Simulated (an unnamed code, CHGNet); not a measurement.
# Chalcopyrite AgAlS2: properties by level of theory

```csv
level (code),equilibrium lattice constant a (Å),c axis length (Å)
CHGNet 0.3.0,5.788,10.350
PBEsol (unnamed code),5.628,___
HSE06 (unnamed code),5.739,10.392
PBE0 (unnamed code),5.738,10.384
```

Question: Fill in the missing entries.

Answer: 
- PBEsol (unnamed code), c axis length (Å): 10.449

The unnamed code's density-functional and Hartree–Fock values are scalar-relativistic unless marked +SOC, with PAW data made under PBE.
